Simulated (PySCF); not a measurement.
# One shape, several levels: C4H3Cl (SMILES ClC=C1C=C1)

We compute a comparison of 4 runs (SVWN5/ANO-RCC-MB, SVWN5/ANO-RCC-VDZ, SVWN5/ANO-RCC-VDZP, SVWN5/ANO-RCC-VTZP) of C4H3Cl. 

The results are computed with PySCF 2.14.0.

## 1. Starting point

The species is C4H3Cl (8 atoms), meant as a singlet with charge 0. SMILES: `ClC=C1C=C1`. Geometry: relaxed at PBE0-D4/def2-TZVP.

Bond lengths: Cl1–C2 1.734 Å, C2–C3 1.318 Å, C3–C4 1.430 Å, C3–C5 1.430 Å, C4–C5 1.312 Å, C2–H6 1.079 Å, C4–H7 1.078 Å, C5–H8 1.077 Å. Some angles: Cl1–C2–C3 121.4°, C2–C3–C4 152.9°, C2–C3–C5 152.5°, C4–C3–C5 54.6°, C3–C4–C5 62.7°, C3–C5–C4 62.7°, Cl1–C2–H6 114.7°, C3–C2–H6 123.9°, C3–C4–H7 148.5°, C5–C4–H7 148.8°.

## 2. The energy at SVWN5/ANO-RCC-MB (sfX2C) (run 1)

Input file calc.py:

```python
# ClC=C1C=C1
from pyscf import gto, dft

molecule = gto.Mole()
molecule.atom = '''
Cl    -3.389413     1.707557     3.386956
C     -1.024987     2.143894     1.159725
C      0.032503     0.212216    -0.005669
C      1.775209    -0.880423    -1.759335
C      0.317663    -2.430755    -0.488683
H     -0.515895     4.090312     0.827700
H      3.244660    -0.612460    -3.143181
H     -0.265318    -4.338244    -0.082959
'''
molecule.max_memory = 1860
molecule.unit = 'bohr'
molecule.verbose = 3
molecule.basis = 'ano-rcc-mb'
molecule.build()

mf = dft.RKS(molecule)
mf.xc = 'svwn'
mf = mf.x2c()
mf.grids.level = 4
mf.conv_tol = 1e-10
mf.kernel()
if not mf.converged:
    mf = mf.newton().run(mf.mo_coeff, mf.mo_occ)

e_tot = mf.e_tot
print(f'total energy: {e_tot:.8f} hartree')
```

Command:

```console
$ OMP_NUM_THREADS=1 python calc.py
```

Log:

```text
converged SCF energy = -612.64086900413
total energy: -612.64086900 hartree
```

Run time: 7.5 s. Hardware: 1 thread of Arm Neoverse V2, shared host; peak memory 0.17 GiB.

## 3. A single-point energy at SVWN5/ANO-RCC-VDZ (sfX2C) (run 2)

Input file job.py:

```python
from pyscf import gto, dft

molecule = gto.Mole()
molecule.atom = [
    ('Cl', (-1.793600, 0.903600, 1.792300)),
    ('C', (-0.542400, 1.134500, 0.613700)),
    ('C', (0.017200, 0.112300, -0.003000)),
    ('C', (0.939400, -0.465900, -0.931000)),
    ('C', (0.168100, -1.286300, -0.258600)),
    ('H', (-0.273000, 2.164500, 0.438000)),
    ('H', (1.717000, -0.324100, -1.663300)),
    ('H', (-0.140400, -2.295700, -0.043900)),
]
molecule.charge = 0
molecule.verbose = 3
molecule.basis = 'ano-rcc-vdz'
molecule.max_memory = 1860
molecule.build()

myscf = dft.RKS(molecule)
myscf.xc = 'svwn'
myscf = myscf.x2c()
myscf.conv_tol = 1e-10
myscf.grids.level = 4
myscf.kernel()
if not myscf.converged:
    myscf = myscf.newton().run(myscf.mo_coeff, myscf.mo_occ)

energy = myscf.e_tot
print(f'total energy: {energy:.8f} hartree')
```

Command:

```console
$ OMP_NUM_THREADS=1 python job.py
```

Log:

```text
converged SCF energy = -612.840740478267
total energy: -612.84074048 hartree
```

It took 9.6 s on 1 thread of Arm Neoverse V2, shared host; peak memory 0.2 GiB.

## 4. The energy at SVWN5/ANO-RCC-VDZP (sfX2C) (run 3)

Input file input.py:

```python
# ClC=C1C=C1
from pyscf import gto, dft

mol = gto.M(
    atom='''
Cl    -3.389413     1.707557     3.386956
C     -1.024987     2.143894     1.159725
C      0.032503     0.212216    -0.005669
C      1.775209    -0.880423    -1.759335
C      0.317663    -2.430755    -0.488683
H     -0.515895     4.090312     0.827700
H      3.244660    -0.612460    -3.143181
H     -0.265318    -4.338244    -0.082959
''',
    charge=0,
    max_memory=1860,
    basis='ano-rcc-vdzp',
    verbose=3,
    unit='bohr',
)

mf = dft.RKS(mol)
mf.xc = 'svwn'
mf = mf.sfx2c1e()
mf.conv_tol = 1e-10
mf.grids.level = 4
mf.kernel()
if not mf.converged:
    mf = mf.newton().run(mf.mo_coeff, mf.mo_occ)

e_tot = mf.e_tot
print('E = %.10f Eh' % e_tot)
```

Command:

```console
$ OMP_NUM_THREADS=1 python input.py
```

Log:

```text
converged SCF energy = -612.91808354244
E = -612.9180835424 Eh
```

It took 26 s on 1 thread of Arm Neoverse V2, shared host; peak memory 0.29 GiB.

## 5. The energy at SVWN5/ANO-RCC-VTZP (sfX2C) (run 4)

Input file run.py:

```python
# ClC=C1C=C1
from pyscf import gto, dft

system = gto.Mole()
system.atom = '''
Cl    -3.389413     1.707557     3.386956
C     -1.024987     2.143894     1.159725
C      0.032503     0.212216    -0.005669
C      1.775209    -0.880423    -1.759335
C      0.317663    -2.430755    -0.488683
H     -0.515895     4.090312     0.827700
H      3.244660    -0.612460    -3.143181
H     -0.265318    -4.338244    -0.082959
'''
system.spin = 0
system.verbose = 3
system.basis = 'ano-rcc-vtzp'
system.charge = 0
system.max_memory = 1860
system.unit = 'bohr'
system.build()

calc0 = dft.RKS(system)
calc0.xc = 'svwn'
calc0 = calc0.x2c()
calc0.conv_tol = 1e-10
calc0.grids.level = 4
calc0.kernel()
if not calc0.converged:
    calc0 = calc0.newton().run(calc0.mo_coeff, calc0.mo_occ)

etot = calc0.e_tot
print('E(%s) = %.9f' % ('SVWN5', etot))
```

Command:

```console
$ OMP_NUM_THREADS=1 python run.py
```

Log:

```text
converged SCF energy = -612.949721902758
E(SVWN5) = -612.949721903
```

Run time: 1.8 min. Hardware: 1 thread of Arm Neoverse V2, shared host; peak memory 1.7 GiB.

## 6. Overview of the runs

```
run                       level  energy (Eh)  dipole moment (D)  HOMO energy (eV)  LUMO energy (eV)  wall time
  1    SVWN5/ANO-RCC-MB (sfX2C)  -612.640869               2.99             -6.42             -3.42      7.5 s
  2   SVWN5/ANO-RCC-VDZ (sfX2C)  -612.840740               3.69             -5.05             -2.08      9.6 s
  3  SVWN5/ANO-RCC-VDZP (sfX2C)  -612.918084               3.60             -4.91             -1.97       26 s
  4  SVWN5/ANO-RCC-VTZP (sfX2C)  -612.949722               3.57             -5.15             -2.27    1.8 min
```

Convergence of the dipole moment of singlet C4H3Cl with the basis set, against the last point:

```
   basis set  from the last (D)  wall time
  ANO-RCC-MB            -0.5833      7.5 s
 ANO-RCC-VDZ            +0.1183      9.6 s
ANO-RCC-VDZP            +0.0292       26 s
ANO-RCC-VTZP            +0.0000    1.8 min
```

Convergence of the total energy of singlet C4H3Cl with the basis set, against the last point:

```csv
basis set,from the last (mEh),wall time
ANO-RCC-MB,+308.853,7.5 s
ANO-RCC-VDZ,+108.981,9.6 s
ANO-RCC-VDZP,+31.638,26 s
ANO-RCC-VTZP,+0.000,1.8 min
```

## 7. Summary of results

| quantity | value |
| --- | --- |
| run 4: total energy | -612.94972 Eh |
| run 4: dipole moment | 3.57 D |
| run 4: HOMO energy | -5.15 eV |
| run 4: LUMO energy | -2.27 eV |
| run 4: HOMO–LUMO gap | 2.88 eV |

**Reading.** For the dipole moment of singlet C4H3Cl to stay within 0.1 D of the last point, ANO-RCC-VDZP is the first point of the series from which all later ones do (26 s against 1.8 min). The dipole moment (its size) runs from 2.99 D (SVWN5/ANO-RCC-MB) to 3.69 D (SVWN5/ANO-RCC-VDZ). The HOMO–LUMO gap runs from 2.88 eV (SVWN5/ANO-RCC-VTZP) to 3.01 eV (SVWN5/ANO-RCC-MB). In run 1 the basis is minimal, so the values are rough. All runs together took 2.5 min, the longest 1.8 min.
